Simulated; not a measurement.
## Nudged elastic band run: BClH2O

input.yaml

```yaml
crystal:
  periodic: [false, false, false]
  atoms:
    - { symbol: B, position_ang: [0.219914, -0.116752, 0.177233] }
    - { symbol: H, position_ang: [0.163366, -0.055878, 1.386236] }
    - { symbol: O, position_ang: [1.357809, -0.406614, -0.498812] }
    - { symbol: H, position_ang: [2.116852, -0.558785, 0.096064] }
    - { symbol: Cl, position_ang: [-1.251339, 0.186128, -0.768921] }
basis:
  gaussian: { orbitals: def2-SVP }
hamiltonian:
  xc: blyp
neb:
  order_check: false
  images: 7
  f_tol: 0.05
  max_iterations: 60
  final_atoms:
    - { symbol: B, position_ang: [-0.87091482, -0.34733052, 0.31432535] }
    - { symbol: H, position_ang: [1.25219562, -0.04316236, 1.06225444] }
    - { symbol: O, position_ang: [1.7683978, 0.07605589, 0.23382389] }
    - { symbol: H, position_ang: [1.95447727, -0.85379142, -0.01377417] }
    - { symbol: Cl, position_ang: [-1.49755387, 0.21632741, -1.20482951] }
  initial_path:
    images:
      - { positions_ang: [[0.219914, -0.116752, 0.177233], [0.163366, -0.055878, 1.386236], [1.357809, -0.406614, -0.498812], [2.116852, -0.558785, 0.096064], [-1.251339, 0.186128, -0.768921]] }
      - { positions_ang: [[0.16480544, -0.08740443, 0.13422258], [0.29238668, -0.06862983, 1.34287536], [1.41814063, -0.30356239, -0.32734419], [2.06667309, -0.64991083, 0.05926312], [-1.33540385, 0.15760648, -0.81721686]] }
      - { positions_ang: [[0.10969688, -0.05805686, 0.09121216], [0.42140737, -0.08138166, 1.29951472], [1.47847226, -0.20051078, -0.15587638], [2.01649419, -0.74103666, 0.02246223], [-1.4194687, 0.12908496, -0.86551273]] }
      - { positions_ang: [[0.05458831, -0.02870929, 0.04820174], [0.55042805, -0.09413349, 1.25615408], [1.5388039, -0.09745917, 0.01559142], [1.96631528, -0.83216248, -0.01433865], [-1.50353354, 0.10056344, -0.91380859]] }
      - { positions_ang: [[-0.00052025, 0.00063828, 0.00519132], [0.67944874, -0.10688532, 1.21279344], [1.59913553, 0.00559244, 0.18705923], [1.91613637, -0.92328831, -0.05113953], [-1.58759839, 0.07204192, -0.96210446]] }
      - { positions_ang: [[-0.21811889, -0.08635392, 0.08247483], [0.82263546, -0.09095458, 1.17515869], [1.6414511, 0.0232083, 0.1987504], [1.9257216, -0.90591409, -0.04179819], [-1.56508726, 0.10811329, -1.02278572]] }
      - { positions_ang: [[-0.43571753, -0.17334612, 0.15975833], [0.96582218, -0.07502384, 1.13752394], [1.68376666, 0.04082416, 0.21044156], [1.93530682, -0.88853986, -0.03245685], [-1.54257613, 0.14418466, -1.08346699]] }
      - { positions_ang: [[-0.65331617, -0.26033832, 0.23704184], [1.1090089, -0.0590931, 1.09988919], [1.72608223, 0.05844003, 0.22213273], [1.94489204, -0.87116564, -0.02311551], [-1.520065, 0.18025604, -1.14414825]] }
      - { positions_ang: [[-0.87091482, -0.34733052, 0.31432535], [1.25219562, -0.04316236, 1.06225444], [1.7683978, 0.07605589, 0.23382389], [1.95447727, -0.85379142, -0.01377417], [-1.49755387, 0.21632741, -1.20482951]] }
```

Command:

```bash
$ dft run input.yaml --threads 1 --pin off --max-ram 2048MiB --backend cpu --events-out ev --progress --plain --runs-dir out
```

Output, in part (warnings, iteration lines, the closing report on the highest movable image, with atoms numbered from 0):

```
NEB end point (image 0): max|allowed force component| = 5.014e-3 eV/Å (the criterion of neb.relax_end_points is 1.000e-2)
NEB end point (image 8): max|allowed force component| = 6.707e-3 eV/Å (the criterion of neb.relax_end_points is 1.000e-2)
NEB iter   1: max|band force component| = 1.471e1 eV/Å  barrier→ = 5.4183 eV  barrier← = 1.1599 eV  Δτ_max = 0.2000 Å  (237 SCF iters)
NEB iter   2: max|band force component| = 2.290e0 eV/Å  barrier→ = 4.7082 eV  barrier← = 0.4499 eV  Δτ_max = 0.1915 Å  (233 SCF iters)
NEB iter   3: max|band force component| = 1.636e0 eV/Å  barrier→ = 4.7791 eV  barrier← = 0.5207 eV  Δτ_max = 0.1128 Å  (221 SCF iters)
NEB iter   4: max|band force component| = 1.180e0 eV/Å  barrier→ = 4.7330 eV  barrier← = 0.4747 eV  Δτ_max = 0.0630 Å  (201 SCF iters)
NEB iter   5: max|band force component| = 8.769e-1 eV/Å  barrier→ = 4.7325 eV  barrier← = 0.4742 eV  Δτ_max = 0.1098 Å  (198 SCF iters)
NEB iter   6: max|band force component| = 3.784e-1 eV/Å  barrier→ = 4.7198 eV  barrier← = 0.4614 eV  CI = image 5  Δτ_max = 0.0340 Å  (198 SCF iters)
NEB iter   7: max|band force component| = 3.222e-1 eV/Å  barrier→ = 4.7081 eV  barrier← = 0.4497 eV  CI = image 5  Δτ_max = 0.0402 Å  (199 SCF iters)
NEB iter   8: max|band force component| = 1.921e-1 eV/Å  barrier→ = 4.6930 eV  barrier← = 0.4346 eV  CI = image 5  Δτ_max = 0.0396 Å  (202 SCF iters)
NEB iter   9: max|band force component| = 1.092e-1 eV/Å  barrier→ = 4.6818 eV  barrier← = 0.4235 eV  CI = image 5  Δτ_max = 0.0372 Å  (202 SCF iters)
NEB iter  10: max|band force component| = 8.520e-2 eV/Å  barrier→ = 4.6745 eV  barrier← = 0.4161 eV  CI = image 5  Δτ_max = 0.0610 Å  (201 SCF iters)
NEB iter  11: max|band force component| = 2.741e-1 eV/Å  barrier→ = 4.6658 eV  barrier← = 0.4074 eV  CI = image 5  Δτ_max = 0.0307 Å  (198 SCF iters)
NEB iter  12: max|band force component| = 2.001e-1 eV/Å  barrier→ = 4.6591 eV  barrier← = 0.4007 eV  CI = image 5  Δτ_max = 0.0153 Å  (197 SCF iters)
NEB iter  13: max|band force component| = 1.903e-1 eV/Å  barrier→ = 4.6559 eV  barrier← = 0.3975 eV  CI = image 5  Δτ_max = 0.0307 Å  (196 SCF iters)
NEB iter  14: max|band force component| = 2.906e-1 eV/Å  barrier→ = 4.6495 eV  barrier← = 0.3911 eV  CI = image 5  Δτ_max = 0.0609 Å  (198 SCF iters)
NEB iter  15: max|band force component| = 3.590e-1 eV/Å  barrier→ = 4.6423 eV  barrier← = 0.3839 eV  CI = image 5  Δτ_max = 0.1193 Å  (197 SCF iters)
NEB iter  16: max|band force component| = 4.133e-1 eV/Å  barrier→ = 4.6361 eV  barrier← = 0.3777 eV  CI = image 5  Δτ_max = 0.1202 Å  (205 SCF iters)
NEB iter  17: max|band force component| = 6.181e-1 eV/Å  barrier→ = 4.6301 eV  barrier← = 0.3717 eV  CI = image 5  Δτ_max = 0.0620 Å  (203 SCF iters)
NEB iter  18: max|band force component| = 5.833e-1 eV/Å  barrier→ = 4.6258 eV  barrier← = 0.3674 eV  CI = image 5  Δτ_max = 0.0619 Å  (193 SCF iters)
NEB iter  19: max|band force component| = 8.827e-1 eV/Å  barrier→ = 4.6238 eV  barrier← = 0.3654 eV  CI = image 5  Δτ_max = 0.0307 Å  (196 SCF iters)
NEB iter  20: max|band force component| = 4.614e-1 eV/Å  barrier→ = 4.6227 eV  barrier← = 0.3643 eV  CI = image 5  Δτ_max = 0.0632 Å  (196 SCF iters)
NEB iter  21: max|band force component| = 4.592e-1 eV/Å  barrier→ = 4.6220 eV  barrier← = 0.3637 eV  CI = image 5  Δτ_max = 0.1006 Å  (192 SCF iters)
NEB iter  22: max|band force component| = 3.463e-1 eV/Å  barrier→ = 4.6217 eV  barrier← = 0.3634 eV  CI = image 5  Δτ_max = 0.1242 Å  (200 SCF iters)
NEB iter  23: max|band force component| = 8.806e-1 eV/Å  barrier→ = 4.6216 eV  barrier← = 0.3633 eV  CI = image 5  Δτ_max = 0.0623 Å  (190 SCF iters)
NEB iter  24: max|band force component| = 1.742e0 eV/Å  barrier→ = 4.6216 eV  barrier← = 0.3633 eV  CI = image 5  Δτ_max = 0.0309 Å  (190 SCF iters)
NEB iter  25: max|band force component| = 8.888e-1 eV/Å  barrier→ = 4.6216 eV  barrier← = 0.3633 eV  CI = image 5  Δτ_max = 0.0305 Å  (180 SCF iters)
NEB iter  26: max|band force component| = 4.840e-2 eV/Å  barrier→ = 4.6216 eV  barrier← = 0.3633 eV  CI = image 5  Δτ_max = 0.0000 Å  (363 SCF iters)
Total energy: -15269.37370303 eV, -561.1391336330 hartree
Atom 0 at    -0.235605     0.224598     0.384518 Å, force     0.000144     0.000097    -0.000021 eV/Å
Atom 1 at     0.999733    -0.205467     1.289697 Å, force     0.000097    -0.000089     0.000217 eV/Å
Atom 2 at     1.283258    -0.042136     0.236400 Å, force    -0.000360     0.000293     0.000128 eV/Å
Atom 3 at     1.627550    -0.770201    -0.377599 Å, force     0.000093    -0.000235    -0.000260 eV/Å
Atom 4 at    -1.068333    -0.158695    -1.141216 Å, force     0.000026    -0.000066    -0.000063 eV/Å
Dipole moment:     0.567338    -0.392065    -0.224292 e Å
```

It converged. The profile has 2 maxima (images 1, 5) with wells between them (image 2): this band takes more than one step, which may be the mechanism or a detour left from its start path. Neighbouring images differ by up to 2.2 eV, so the band resolves the path poorly. A vibrational analysis at the climbing image gives one clearly imaginary mode, 1214i cm⁻¹: a first-order saddle point. The orbitals stay closed-shell, which can raise the energy where a bond breaks towards radicals; this wasn't checked here.

Final band (atoms are numbered from 1 in the order of the input):

```json
{"image": "0", "path coordinate (Å)": "0.00", "energy (eV)": "0.00", "B1–H2 (Å)": "1.21", "B1–O3 (Å)": "1.35", "H2–O3 (Å)": "2.26"}
{"image": "1", "path coordinate (Å)": "0.58", "energy (eV)": "0.43", "B1–H2 (Å)": "1.21", "B1–O3 (Å)": "1.34", "H2–O3 (Å)": "2.30"}
{"image": "2", "path coordinate (Å)": "1.15", "energy (eV)": "0.27", "B1–H2 (Å)": "1.21", "B1–O3 (Å)": "1.34", "H2–O3 (Å)": "2.17"}
{"image": "3", "path coordinate (Å)": "1.73", "energy (eV)": "0.38", "B1–H2 (Å)": "1.20", "B1–O3 (Å)": "1.35", "H2–O3 (Å)": "2.00"}
{"image": "4", "path coordinate (Å)": "2.31", "energy (eV)": "2.62", "B1–H2 (Å)": "1.27", "B1–O3 (Å)": "1.40", "H2–O3 (Å)": "1.59"}
{"image": "5", "path coordinate (Å)": "2.88", "energy (eV)": "4.62", "B1–H2 (Å)": "1.59", "B1–O3 (Å)": "1.55", "H2–O3 (Å)": "1.10"}
{"image": "6", "path coordinate (Å)": "3.58", "energy (eV)": "4.34", "B1–H2 (Å)": "2.28", "B1–O3 (Å)": "1.69", "H2–O3 (Å)": "0.98"}
{"image": "7", "path coordinate (Å)": "4.28", "energy (eV)": "4.30", "B1–H2 (Å)": "2.42", "B1–O3 (Å)": "2.33", "H2–O3 (Å)": "0.98"}
{"image": "8", "path coordinate (Å)": "4.97", "energy (eV)": "4.26", "B1–H2 (Å)": "2.27", "B1–O3 (Å)": "2.67", "H2–O3 (Å)": "0.98"}
```

The run took 3.5 min on 1 thread of AMD EPYC 7R43 64-Core Processor (Zen 3), with other jobs on the host, peak memory 0.11 GiB.
